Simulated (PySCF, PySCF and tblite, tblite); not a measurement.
# C5H9N: conformers and averaged spectra, part 3 of 4

PySCF and tblite. Atoms count from 0. Earlier steps stand in the parts before.

### 17 Shieldings, conformer 5: PBE0/pcSseg-1 in chloroform

The job: settings as JSON, then the geometry in Å.

```
{"job": {"xc": "PBE0", "basis": "pcSseg-1", "solvent": "chloroform", "kind": "nmr", "pop": false}, "charge": 0, "multiplicity": 1}
C      1.654061     0.395575     0.105702
C      0.832430    -0.882801     0.024877
C     -0.565404    -0.733676    -0.568021
C     -1.549252     0.099991     0.263217
C     -1.334129     1.541991     0.211149
N     -1.177360     2.687402     0.153144
H      2.674481     0.180732     0.457216
H      1.735009     0.881660    -0.879460
H      1.217805     1.133590     0.794539
H      1.375517    -1.623220    -0.586213
H      0.746785    -1.334731     1.029366
H     -1.010702    -1.735218    -0.679064
H     -0.503724    -0.309857    -1.584633
H     -2.579804    -0.079406    -0.084277
H     -1.520124    -0.214042     1.320545
```

The program printed:

```text
coarse grid: 12072 points
cycle   1  E = -250.2724198758  dE =  4.482e-01  |g| = 4.545e-01  |ddm| = 3.289e+00
cycle   2  E = -250.1815943928  dE =  9.083e-02  |g| = 8.005e-01  |ddm| = 9.828e-01
cycle   3  E = -250.3203338970  dE = -1.387e-01  |g| = 1.376e-01  |ddm| = 5.993e-01
cycle   4  E = -250.3245941016  dE = -4.260e-03  |g| = 3.440e-02  |ddm| = 1.119e-01
cycle   5  E = -250.3248589187  dE = -2.648e-04  |g| = 6.417e-03  |ddm| = 2.927e-02
cycle   6  E = -250.3248685540  dE = -9.635e-06  |g| = 1.379e-03  |ddm| = 6.242e-03
final grid: 115384 points
cycle   7  E = -250.3606814753  dE = -3.181e-05  |g| = 7.504e-03  |ddm| = 2.475e-02
cycle   8  E = -250.3606767546  dE =  4.721e-06  |g| = 8.715e-03  |ddm| = 1.295e-02
cycle   9  E = -250.3606962330  dE = -1.948e-05  |g| = 8.481e-04  |ddm| = 6.857e-03
cycle  10  E = -250.3606963435  dE = -1.105e-07  |g| = 4.457e-04  |ddm| = 8.284e-04
cycle  11  E = -250.3606963845  dE = -4.103e-08  |g| = 7.435e-05  |ddm| = 2.961e-04
cycle  12  E = -250.3606963858  dE = -1.264e-09  |g| = 1.956e-05  |ddm| = 6.644e-05
cycle  13  E = -250.3606963859  dE = -8.731e-11  |g| = 3.732e-06  |ddm| = 1.764e-05
converged SCF energy = -250.3606963859

GIAO shielding tensors (ppm)
atom      isotropic    diamagn.    paramagn.     s11        s22        s33       span
  0 C      169.884     248.742     -78.858    158.416    169.163    182.072     23.656
  1 C      157.702     246.954     -89.252    150.557    153.320    169.229     18.672
  2 C      155.943     247.513     -91.569    150.874    153.439    163.518     12.644
  3 C      167.160     249.366     -82.206    155.930    167.036    178.515     22.585
  4 C       53.084     260.458    -207.375    -69.671    -62.310    291.233    360.904
  5 N      -23.167     341.270    -364.437   -184.712   -179.369    294.580    479.292
  6 H       30.065      28.948       1.117     25.590     27.295     37.310     11.719
  7 H       30.369      31.007      -0.638     26.920     28.245     35.942      9.022
  8 H       29.699      32.096      -2.397     24.877     29.564     34.657      9.779
  9 H       29.602      30.115      -0.513     24.212     28.284     36.310     12.098
 10 H       29.932      30.886      -0.954     25.769     28.563     35.464      9.695
 11 H       29.561      30.208      -0.647     23.942     28.442     36.298     12.356
 12 H       29.731      31.099      -1.367     25.857     28.686     34.651      8.793
 13 H       28.707      26.630       2.076     23.388     27.391     35.341     11.952
 14 H       29.184      28.848       0.335     25.303     27.589     34.659      9.356
```

It took 11 s on 1 thread of AMD EPYC 7B13, shared host; peak memory 0.9 GiB.

In short: HOMO -8.92 eV, LUMO 0.70 eV; dipole 4.92 D.

### 18 Single-point energy, conformer 5: PBE0/def2-TZVP in chloroform

Changed since step 17:

```diff
@@ -1,2 +1,2 @@
-{"job": {"xc": "PBE0", "basis": "pcSseg-1", "solvent": "chloroform", "kind": "nmr", "pop": false}, "charge": 0, "multiplicity": 1}
+{"job": {"xc": "PBE0", "basis": "def2-TZVP", "solvent": "chloroform", "kind": "sp"}, "charge": 0, "multiplicity": 1}
 C      1.654061     0.395575     0.105702
```

The program printed:

```text
coarse grid: 12072 points
cycle   1  E = -250.4383894460  dE =  4.372e-01  |g| = 4.747e-01  |ddm| = 2.712e+00
cycle   2  E = -250.3454374401  dE =  9.295e-02  |g| = 8.176e-01  |ddm| = 1.260e+00
cycle   3  E = -250.4887263313  dE = -1.433e-01  |g| = 1.522e-01  |ddm| = 8.835e-01
cycle   4  E = -250.4936911498  dE = -4.965e-03  |g| = 4.232e-02  |ddm| = 1.152e-01
cycle   5  E = -250.4940948764  dE = -4.037e-04  |g| = 7.708e-03  |ddm| = 3.621e-02
cycle   6  E = -250.4941086609  dE = -1.378e-05  |g| = 1.517e-03  |ddm| = 8.297e-03
cycle   7  E = -250.4941091667  dE = -5.057e-07  |g| = 4.536e-04  |ddm| = 1.779e-03
final grid: 115384 points
cycle   8  E = -250.4804504638  dE = -6.919e-05  |g| = 7.423e-03  |ddm| = 8.300e-02
cycle   9  E = -250.4804475276  dE =  2.936e-06  |g| = 8.103e-03  |ddm| = 1.309e-02
cycle  10  E = -250.4804639624  dE = -1.643e-05  |g| = 6.701e-04  |ddm| = 6.089e-03
cycle  11  E = -250.4804640318  dE = -6.940e-08  |g| = 4.152e-04  |ddm| = 1.006e-03
cycle  12  E = -250.4804640619  dE = -3.013e-08  |g| = 1.648e-04  |ddm| = 4.223e-04
cycle  13  E = -250.4804640678  dE = -5.825e-09  |g| = 2.752e-05  |ddm| = 1.026e-04
cycle  14  E = -250.4804640679  dE = -1.762e-10  |g| = 5.160e-06  |ddm| = 2.223e-05
converged SCF energy = -250.4804640679
```

It took 12 s on 1 thread of AMD EPYC 7B13, shared host; peak memory 0.92 GiB.

Key values: HOMO -8.87 eV, LUMO 0.62 eV; dipole 5.06 D.

### 19 Couplings, conformer 1: B3LYP/pcSseg-1+pcJ-1

The job: settings as JSON, then the geometry in Å.

```
{"job": {"xc": "B3LYP", "basis": {"default": "pcSseg-1", "H": "pcJ-1"}, "nuclei": ["H", "F", "P", "Si", "B"], "kind": "j"}, "charge": 0, "multiplicity": 1}
C      2.118281     0.268213     0.067258
C      0.696477    -0.047556    -0.366707
C     -0.264279    -0.187399     0.805363
C     -1.704538    -0.496382     0.388073
C     -2.310509     0.570280    -0.401489
N     -2.769904     1.431309    -1.023450
H      2.522819    -0.518480     0.724550
H      2.792047     0.357342    -0.797878
H      2.164000     1.218440     0.622726
H      0.329093     0.743158    -1.043571
H      0.684045    -0.980693    -0.957194
H     -0.254068     0.735359     1.409528
H      0.074087    -0.997802     1.472662
H     -1.743003    -1.424088    -0.206765
H     -2.338963    -0.663713     1.273277
```

The program printed:

```text
coarse grid: 12072 points
cycle   1  E = -250.5645678860  dE =  4.193e-01  |g| = 5.320e-01  |ddm| = 2.953e+00
cycle   2  E = -250.3832858252  dE =  1.813e-01  |g| = 1.050e+00  |ddm| = 1.314e+00
cycle   3  E = -250.6279684281  dE = -2.447e-01  |g| = 2.072e-01  |ddm| = 8.958e-01
cycle   4  E = -250.6377389677  dE = -9.771e-03  |g| = 4.301e-02  |ddm| = 1.624e-01
cycle   5  E = -250.6381463284  dE = -4.074e-04  |g| = 1.115e-02  |ddm| = 4.557e-02
cycle   6  E = -250.6381766018  dE = -3.027e-05  |g| = 2.094e-03  |ddm| = 1.134e-02
cycle   7  E = -250.6381775513  dE = -9.495e-07  |g| = 5.430e-04  |ddm| = 1.707e-03
final grid: 115384 points
cycle   8  E = -250.6870339442  dE = -3.589e-05  |g| = 5.408e-03  |ddm| = 2.216e-02
cycle   9  E = -250.6870302043  dE =  3.740e-06  |g| = 6.569e-03  |ddm| = 8.926e-03
cycle  10  E = -250.6870412041  dE = -1.100e-05  |g| = 9.185e-04  |ddm| = 5.173e-03
cycle  11  E = -250.6870413453  dE = -1.412e-07  |g| = 4.533e-04  |ddm| = 8.982e-04
cycle  12  E = -250.6870413857  dE = -4.042e-08  |g| = 1.061e-04  |ddm| = 3.133e-04
cycle  13  E = -250.6870413884  dE = -2.723e-09  |g| = 1.679e-05  |ddm| = 8.942e-05
cycle  14  E = -250.6870413885  dE = -6.162e-11  |g| = 4.041e-06  |ddm| = 1.418e-05
converged SCF energy = -250.6870413885

Indirect spin-spin couplings (Hz)
  i      j    bonds     total        FC       PSO       DSO        SD
  6 H    7 H    2    -14.471   -14.312     2.445    -2.605         -
  6 H    8 H    2    -13.731   -13.593     2.370    -2.508         -
  6 H    9 H    3     16.364    16.773     2.373    -2.782         -
  6 H   10 H    3      4.179     4.318     0.447    -0.586         -
  6 H   11 H    4     -0.354    -0.239     0.342    -0.458         -
  6 H   14 H    5     -0.222    -0.119     0.685    -0.789         -
  7 H    8 H    2    -14.693   -14.534     2.438    -2.596         -
  7 H    9 H    3      3.818     3.936     0.337    -0.454         -
  7 H   10 H    3      3.828     3.957     0.356    -0.484         -
  7 H   11 H    4     -0.501    -0.273     1.249    -1.477         -
  7 H   12 H    4     -0.555    -0.322     1.258    -1.491         -
  7 H   13 H    5     -0.227    -0.113     0.702    -0.816         -
  8 H    9 H    3      4.369     4.485     0.375    -0.490         -
  8 H   10 H    3     16.139    16.558     2.394    -2.813         -
  8 H   12 H    4     -0.382    -0.248     0.433    -0.566         -
  8 H   14 H    5     -0.202    -0.088     0.736    -0.850         -
  9 H   10 H    2    -14.888   -14.893     1.814    -1.808         -
  9 H   11 H    3      4.152     4.226     0.272    -0.346         -
  9 H   12 H    3     14.969    15.370     2.328    -2.729         -
  9 H   13 H    4     -0.379    -0.283     0.277    -0.373         -
  9 H   14 H    4     -0.743    -0.505     1.360    -1.598         -
 10 H   11 H    3     14.443    14.844     2.337    -2.738         -
 10 H   12 H    3      4.565     4.650     0.292    -0.377         -
 10 H   14 H    4     -0.547    -0.346     1.210    -1.411         -
 11 H   12 H    2    -14.996   -14.983     1.877    -1.890         -
 11 H   13 H    3     15.391    15.760     2.360    -2.728         -
 11 H   14 H    3      3.298     3.377     0.292    -0.371         -
 12 H   13 H    3      3.939     4.009     0.321    -0.391         -
 12 H   14 H    3      4.857     4.896     0.097    -0.136         -
 13 H   14 H    2    -19.217   -19.157     2.052    -2.112         -
```

It took 15 s on 1 thread of AMD EPYC 7B13, shared host; peak memory 0.9 GiB.

Key values: HOMO -8.92 eV, LUMO 0.32 eV; dipole 3.99 D.

### 20 Couplings, conformer 2: B3LYP/pcSseg-1+pcJ-1

The job: settings as JSON, then the geometry in Å.

```
{"job": {"xc": "B3LYP", "basis": {"default": "pcSseg-1", "H": "pcJ-1"}, "nuclei": ["H", "F", "P", "Si", "B"], "kind": "j"}, "charge": 0, "multiplicity": 1}
C     -2.194474     0.165468    -0.130265
C     -0.925297    -0.135146     0.649949
C      0.341000     0.104253    -0.159102
C      1.607626    -0.201503     0.642245
C      2.833525     0.024861    -0.112367
N      3.796149     0.210658    -0.727290
H     -3.093192    -0.017233     0.477220
H     -2.222013     1.216641    -0.458543
H     -2.267984    -0.463252    -1.031816
H     -0.894011     0.483484     1.564150
H     -0.940839    -1.183242     0.997626
H      0.375055     1.151177    -0.504086
H      0.329499    -0.517589    -1.069712
H      1.646622     0.419938     1.552670
H      1.603921    -1.250528     0.982685
```

The program printed:

```text
coarse grid: 12072 points
cycle   1  E = -250.5646818766  dE =  4.202e-01  |g| = 5.317e-01  |ddm| = 2.990e+00
cycle   2  E = -250.3812049924  dE =  1.835e-01  |g| = 1.056e+00  |ddm| = 1.375e+00
cycle   3  E = -250.6280563745  dE = -2.469e-01  |g| = 2.034e-01  |ddm| = 9.471e-01
cycle   4  E = -250.6374842833  dE = -9.428e-03  |g| = 4.324e-02  |ddm| = 1.612e-01
cycle   5  E = -250.6378971470  dE = -4.129e-04  |g| = 1.187e-02  |ddm| = 4.994e-02
cycle   6  E = -250.6379320061  dE = -3.486e-05  |g| = 1.921e-03  |ddm| = 1.207e-02
cycle   7  E = -250.6379327678  dE = -7.617e-07  |g| = 6.278e-04  |ddm| = 1.646e-03
final grid: 115384 points
cycle   8  E = -250.6870813085  dE = -3.644e-05  |g| = 5.376e-03  |ddm| = 1.999e-02
cycle   9  E = -250.6870781255  dE =  3.183e-06  |g| = 6.384e-03  |ddm| = 8.827e-03
cycle  10  E = -250.6870885737  dE = -1.045e-05  |g| = 6.225e-04  |ddm| = 4.919e-03
cycle  11  E = -250.6870886204  dE = -4.675e-08  |g| = 4.579e-04  |ddm| = 8.192e-04
cycle  12  E = -250.6870886604  dE = -3.998e-08  |g| = 1.273e-04  |ddm| = 3.394e-04
cycle  13  E = -250.6870886642  dE = -3.771e-09  |g| = 1.930e-05  |ddm| = 9.924e-05
cycle  14  E = -250.6870886643  dE = -8.163e-11  |g| = 4.480e-06  |ddm| = 1.600e-05
converged SCF energy = -250.6870886643

Indirect spin-spin couplings (Hz)
  i      j    bonds     total        FC       PSO       DSO        SD
  6 H    7 H    2    -14.545   -14.382     2.459    -2.622         -
  6 H    8 H    2    -14.545   -14.382     2.459    -2.622         -
  6 H    9 H    3      3.787     3.920     0.389    -0.521         -
  6 H   10 H    3      3.821     3.953     0.385    -0.517         -
  6 H   11 H    4     -0.521    -0.292     1.253    -1.481         -
  6 H   12 H    4     -0.525    -0.297     1.252    -1.480         -
  6 H   13 H    5     -0.228    -0.123     0.690    -0.795         -
  6 H   14 H    5     -0.230    -0.124     0.691    -0.796         -
  7 H    8 H    2    -13.940   -13.799     2.377    -2.518         -
  7 H    9 H    3      4.272     4.410     0.449    -0.587         -
  7 H   10 H    3     16.227    16.650     2.416    -2.839         -
  7 H   12 H    4     -0.377    -0.255     0.384    -0.506         -
  8 H    9 H    3     16.234    16.658     2.416    -2.839         -
  8 H   10 H    3      4.237     4.376     0.453    -0.592         -
  8 H   11 H    4     -0.376    -0.255     0.378    -0.498         -
  9 H   10 H    2    -14.651   -14.637     1.910    -1.923         -
  9 H   11 H    3      4.301     4.390     0.321    -0.410         -
  9 H   12 H    3     14.622    15.029     2.352    -2.758         -
  9 H   14 H    4     -0.354    -0.274     0.291    -0.372         -
 10 H   11 H    3     14.653    15.060     2.351    -2.758         -
 10 H   12 H    3      4.327     4.415     0.318    -0.407         -
 10 H   13 H    4     -0.354    -0.274     0.287    -0.367         -
 11 H   12 H    2    -14.906   -14.914     1.815    -1.806         -
 11 H   13 H    3      4.458     4.532     0.319    -0.393         -
 11 H   14 H    3     15.428    15.798     2.364    -2.734         -
 12 H   13 H    3     15.423    15.793     2.364    -2.734         -
 12 H   14 H    3      4.520     4.593     0.313    -0.387         -
 13 H   14 H    2    -18.993   -18.960     1.967    -2.000         -
```

Run time: 15 s. Hardware: 1 thread of AMD EPYC 7B13, shared host; peak memory 0.91 GiB.

This run: HOMO -8.96 eV, LUMO 0.41 eV; dipole 4.27 D.

### 21 Couplings, conformer 3: B3LYP/pcSseg-1+pcJ-1

The job: settings as JSON, then the geometry in Å.

```
{"job": {"xc": "B3LYP", "basis": {"default": "pcSseg-1", "H": "pcJ-1"}, "nuclei": ["H", "F", "P", "Si", "B"], "kind": "j"}, "charge": 0, "multiplicity": 1}
C     -1.798461    -0.545502    -0.167258
C     -0.945169     0.712577    -0.238945
C      0.321404     0.670092     0.609491
C      1.319220    -0.398241     0.151647
C      2.545373    -0.401761     0.939171
N      3.512009    -0.386482     1.575319
H     -2.077124    -0.779584     0.872663
H     -2.729373    -0.425604    -0.740912
H     -1.280231    -1.426375    -0.577690
H     -0.672588     0.919415    -1.288768
H     -1.545314     1.577012     0.088794
H      0.060323     0.486868     1.665218
H      0.819276     1.652102     0.581393
H      0.875574    -1.405039     0.213700
H      1.590666    -0.241488    -0.905698
```

The program printed:

```text
coarse grid: 12072 points
cycle   1  E = -250.5636327335  dE =  4.180e-01  |g| = 5.305e-01  |ddm| = 2.978e+00
cycle   2  E = -250.3836648763  dE =  1.800e-01  |g| = 1.049e+00  |ddm| = 1.356e+00
cycle   3  E = -250.6266474625  dE = -2.430e-01  |g| = 2.038e-01  |ddm| = 9.326e-01
cycle   4  E = -250.6360495887  dE = -9.402e-03  |g| = 4.482e-02  |ddm| = 1.608e-01
cycle   5  E = -250.6364961322  dE = -4.465e-04  |g| = 1.170e-02  |ddm| = 5.083e-02
cycle   6  E = -250.6365299679  dE = -3.384e-05  |g| = 1.856e-03  |ddm| = 1.235e-02
cycle   7  E = -250.6365306907  dE = -7.228e-07  |g| = 5.978e-04  |ddm| = 1.855e-03
final grid: 115384 points
cycle   8  E = -250.6859472710  dE = -3.635e-05  |g| = 5.503e-03  |ddm| = 2.026e-02
cycle   9  E = -250.6859434161  dE =  3.855e-06  |g| = 6.710e-03  |ddm| = 9.115e-03
cycle  10  E = -250.6859548649  dE = -1.145e-05  |g| = 6.776e-04  |ddm| = 5.178e-03
cycle  11  E = -250.6859549211  dE = -5.625e-08  |g| = 4.906e-04  |ddm| = 8.888e-04
cycle  12  E = -250.6859549681  dE = -4.698e-08  |g| = 1.206e-04  |ddm| = 3.588e-04
cycle  13  E = -250.6859549714  dE = -3.344e-09  |g| = 2.050e-05  |ddm| = 9.747e-05
cycle  14  E = -250.6859549715  dE = -9.317e-11  |g| = 4.927e-06  |ddm| = 1.769e-05
converged SCF energy = -250.6859549715

Indirect spin-spin couplings (Hz)
  i      j    bonds     total        FC       PSO       DSO        SD
  6 H    7 H    2    -14.849   -14.688     2.409    -2.571         -
  6 H    8 H    2    -13.526   -13.407     2.294    -2.414         -
  6 H    9 H    3     16.192    16.610     2.403    -2.821         -
  6 H   10 H    3      3.625     3.777     0.519    -0.671         -
  6 H   12 H    4     -0.520    -0.298     1.222    -1.445         -
  7 H    8 H    2    -15.171   -15.043     2.349    -2.477         -
  7 H    9 H    3      3.001     3.140     0.434    -0.573         -
  7 H   10 H    3      4.877     4.998     0.316    -0.437         -
  7 H   11 H    4     -0.558    -0.336     1.214    -1.437         -
  7 H   12 H    4      1.082     1.290     1.428    -1.636         -
  7 H   13 H    5     -0.286    -0.176     0.744    -0.854         -
  8 H    9 H    3      4.860     4.981     0.356    -0.477         -
  8 H   10 H    3     17.042    17.463     2.397    -2.818         -
  8 H   11 H    4     -0.421    -0.265     0.495    -0.652         -
  8 H   12 H    4     -0.880    -0.617     1.381    -1.643         -
  9 H   10 H    2    -15.952   -15.910     1.968    -2.010         -
  9 H   11 H    3     14.415    14.815     2.346    -2.745         -
  9 H   12 H    3      3.029     3.113     0.287    -0.371         -
  9 H   13 H    4     -0.422    -0.298     0.388    -0.512         -
 10 H   11 H    3      3.118     3.207     0.313    -0.401         -
 10 H   12 H    3      4.985     5.029     0.027    -0.072         -
 10 H   13 H    4     -0.992    -0.747     1.366    -1.611         -
 10 H   14 H    4     -0.464    -0.260     1.193    -1.397         -
 11 H   12 H    2    -15.372   -15.356     1.876    -1.892         -
 11 H   13 H    3      4.821     4.882     0.233    -0.293         -
 11 H   14 H    3     15.276    15.642     2.352    -2.718         -
 12 H   13 H    3     15.996    16.364     2.351    -2.720         -
 12 H   14 H    3      4.139     4.222     0.350    -0.433         -
 13 H   14 H    2    -18.865   -18.847     1.894    -1.911         -
```

It took 16 s on 1 thread of AMD EPYC 7B13, shared host; peak memory 0.91 GiB.

In short: HOMO -8.89 eV, LUMO 0.44 eV; dipole 4.32 D.

(Part 3 of 4 ends here.)
